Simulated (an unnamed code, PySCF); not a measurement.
Constitutional and geometric isomers with formula C4H6. Gas-phase values, no solvent. One relaxed conformer stands for each flexible species; it need not be the lowest. Strings in code marks are SMILES.

Quantity: electronic energy of isomers of C4H6 relative to `C=CC=C` (C–C–C–C torsion 180°), in eV. The restricted reference of `C=CC=C` is unstable towards unrestricted orbitals.

Level 1: TPSSh-D3(BJ)/def2-TZVP // B3LYP-D3(BJ)/def2-TZVP (PySCF)
Level 2: frozen-core MP2/cc-pVTZ // B3LYP-D3(BJ)/def2-TZVP (unnamed code)
Level 3: PBE/6-31G* // B3LYP-D3(BJ)/def2-TZVP (PySCF)
Level 4: HF/6-31G* // B3LYP-D3(BJ)/def2-TZVP (PySCF)

```
species              level 1  level 2  level 3  level 4
-------------------  -------  -------  -------  -------
`C#CCC`                 0.70     0.45     0.72     0.56
`CC#CC`                0.416    0.233    0.368    0.289
`C=C1CC1`               0.72     0.76     0.63     0.87
`C1[C@H]2C[C@@H]12`     1.00     0.92     0.85     1.30
`C1=CCC1`               0.46    0.402    0.322     0.54
`C=C=CC`                0.48     0.55    0.406     0.54
`CC1C=C1`               1.43     1.37     1.33     1.60
```
